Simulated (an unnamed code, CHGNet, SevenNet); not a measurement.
# BiOCl (P4/nmm, No. 129): properties by level of theory

```json
[
 {"level (code)": "CHGNet 0.3.0 (CHGNet)", "lattice constant a (Å)": "3.917", "lattice parameter c (Å)": "8.158"},
 {"level (code)": "SevenNet-l3i5 (SevenNet)", "lattice constant a (Å)": "3.898", "lattice parameter c (Å)": "8.496"},
 {"level (code)": "LDA (unnamed code)", "lattice constant a (Å)": "3.851", "lattice parameter c (Å)": "7.170"},
 {"level (code)": "PBEsol (unnamed code)", "lattice constant a (Å)": "3.879", "lattice parameter c (Å)": "7.371"},
 {"level (code)": "r²SCAN-D4 (unnamed code)", "lattice constant a (Å)": "3.889", "lattice parameter c (Å)": "7.431"},
 {"level (code)": "r²SCAN+rVV10 (unnamed code)", "lattice constant a (Å)": "3.887", "lattice parameter c (Å)": "7.376"}
]
```

The unnamed code's density-functional and Hartree–Fock values are scalar-relativistic unless marked +SOC, with PAW data made under PBE.

Static lattice: no zero-point or thermal effects.

The unnamed code is an electronic-structure program.
